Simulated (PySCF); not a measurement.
Cartesian coordinates (Å):
SMILES: [F]
```xyz
1

F      0.0000     0.0000     0.0000
```
Charge 0, spin multiplicity 2.

Question: Predict the dipole moment, total energy and highest occupied spin orbital from TPSSh-D3(BJ)/def2-TZVP run with PySCF.

Answer: 
The dipole moment is 0.000 e·Å and the total energy is -99.7660 Ha. The highest occupied spin orbital comes out as -11.25 eV.
